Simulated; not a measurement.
Isomers of C$_{8}$H$_{18}$, relaxed with PBE0-D4/def2-TZVP; electronic energies, one conformer each and not always the lowest. Functionals use def2-TZVPP; CBS adds triple-zeta CCSD(T) − MP2 to the MP2 limit of def2-TZVPP and def2-QZVPP.

Order them by energy at frozen-core CCSD(T)/CBS, lowest first. (An estimate is asked.)
A. `CC[C@@H](C)[C@H](C)CC`
B. `CCCCC(C)(C)C`
C. `CC(C)C(C)C(C)C`
D. `CCC(C)CC(C)C`

B (0.0 kJ/mol), D (5.1 kJ/mol), A (11.0 kJ/mol), C (15.1 kJ/mol).

How do MP2/CBS(def2), HF/CBS(def2), PBE-D4, r2SCAN-D4 place them (kJ/mol, against `CCCCC(C)(C)C`)? (Best estimate.)

Computed: 
```
                 isomer  MP2/CBS(def2)  HF/CBS(def2)  PBE-D4  r2SCAN-D4
`CC[C@@H](C)[C@H](C)CC`           11.7          16.2     9.1       11.3
       `CC(C)C(C)C(C)C`           14.7          27.4    14.8       16.1
         `CCC(C)CC(C)C`            6.0           5.2     3.3        4.6
```

Wall-clock times of runs on species here: CCSD(T)/def2-TZVPP single point (4 runs), 22 to 31 s each. They ran on one NVIDIA H100 GPU, with 6 threads (processor not recorded). Some shared GPUs; development build.
